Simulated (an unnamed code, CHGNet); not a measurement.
HgS (P3₂21, No. 154): lattice parameter c by level of theory

No measured value is used here.

| level (code) | value (Å) |
|---|---|
| CHGNet 0.3.0 | 9.918 |
| LDA (unnamed code) | 9.284 |
| PBE (unnamed code) | ? |
| PBE+SOC (unnamed code) | 9.741 |
| PBEsol (unnamed code) | 9.408 |
| PBEsol+SOC (unnamed code) | ? |
| PBE-D3(BJ) (unnamed code) | 9.502 |
| PBE-D4 (unnamed code) | 9.508 |
| HSE06 (unnamed code) | ? |

Task: Fill in the missing entries.

Result: 
- PBE (unnamed code), value (Å): 9.761
- PBEsol+SOC (unnamed code), value (Å): 9.377
- HSE06 (unnamed code), value (Å): 9.712

Density-functional levels without +SOC have no spin–orbit coupling. PBE, PBE+SOC, HSE06 and CHGNet: the cell's volume is over a tenth larger than the published one. Cinnabar is built of chains held together weakly, and these levels have no dispersion correction; with D3(BJ) or D4 added to PBE, c shrinks markedly. Cutoffs and k meshes differ between the levels. The unnamed code's density-functional and Hartree–Fock values are scalar-relativistic unless marked +SOC, with PAW data made under PBE.

Machine-learned potentials (CHGNet 0.3.0) are trained on DFT data: a solid inside that data is no test of them.
